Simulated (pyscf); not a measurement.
## Ring opening by addition: cyclopropane + Cl• -> •H₂C–CH₂–CH₂–Cl

Gas phase, doublet surface, charge 0. Bonds broken: C1–C2. Bonds formed: C1–Cl10. Structures and frequencies: ωB97X-D3(BJ)/def2-SVP in PySCF.

Transition state (Å):

```xyz
10

C     -1.4414     0.6912     0.2205
C      0.2832     1.1137    -0.1879
C     -0.6193     0.2615    -0.9601
H     -1.9115     1.6745     0.2297
H     -1.3223     0.1893     1.1805
H      0.3978     2.1725    -0.4324
H      0.9899     0.6797     0.5234
H     -0.9918     0.6456    -1.9155
H     -0.4130    -0.8138    -0.9812
Cl    -3.3848    -0.3123    -0.1439
```

One imaginary mode, 804i cm⁻¹; descent along it reached the two sides named, in the forms told below.

| bond | change | reactant side (Å) | saddle | product side |
|---|---|---|---|---|
| C1–C2 | breaks | 1.501 | 1.822 | 2.507 |
| C1–Cl10 | forms | 2.9 | 2.217 | 1.790 |

Electronic energies relative to the separated reactants (eV):

```json
[
 {"level": "ωB97X-D3(BJ)/def2-TZVP", "barrier": "0.23", "reaction energy": "-1.05", "reverse barrier": "1.27"},
 {"level": "PBE/def2-TZVP", "barrier": "-0.20", "reaction energy": "-1.09", "reverse barrier": "0.89"},
 {"level": "r²SCAN/def2-TZVP", "barrier": "-0.18", "reaction energy": "-1.22", "reverse barrier": "1.04"},
 {"level": "B3LYP-D3(BJ)/def2-TZVP", "barrier": "-0.02", "reaction energy": "-1.08", "reverse barrier": "1.06"},
 {"level": "PBE0-D3(BJ)/def2-TZVP", "barrier": "0.01", "reaction energy": "-1.12", "reverse barrier": "1.13"},
 {"level": "M06-2X/def2-TZVP", "barrier": "0.22", "reaction energy": "-0.94", "reverse barrier": "1.16"},
 {"level": "ωB97M-D3(BJ)/def2-TZVP", "barrier": "0.21", "reaction energy": "-1.01", "reverse barrier": "1.22"},
 {"level": "HF/def2-TZVP", "barrier": "0.94", "reaction energy": "-0.78", "reverse barrier": "1.73"}
]
```

With ωB97M-D3(BJ)/def2-TZVP energies and thermal terms (ideal gas, 1 atm, RRHO with modes under 100 cm⁻¹ raised to 100, one conformer, R ln 2 for rigid chiral ones), in eV:

| T (K) | ΔH‡ | ΔG‡ | ΔH | ΔG |
|---|---|---|---|---|
| 298 | 0.16 | 0.44 | -1.05 | -0.81 |
| 600 | 0.16 | 0.72 | -1.02 | -0.58 |
| 900 | 0.16 | 1.00 | -1.00 | -0.36 |
| 1200 | 0.15 | 1.28 | -0.99 | -0.15 |

On the reactant side the descent ends in what is likely a three-electron adduct, which functionals tend to overbind, 0.18 eV under the separated species and 0.40 eV under the saddle at ωB97X-D3(BJ)/def2-TZVP. At PBE, r²SCAN, B3LYP-D3(BJ) the saddle lies under the separated reactants, which points to a path from their complex (located at ωB97X-D3(BJ) alone). cyclopropane lies 0.28 eV over its isomer H₂C=CH–CH₃, and others may lie lower still (electronic energy, ωB97M-D3(BJ)). •H₂C–CH₂–CH₂–Cl lies 0.40 eV over its isomer H₃C–C•(CH₃)–Cl, and others may lie lower still (electronic energy, ωB97M-D3(BJ)). This is the saddle that the search found; another between the same sides may lie lower. Left out: orbital degeneracy and the spin-orbit lowering of Cl.
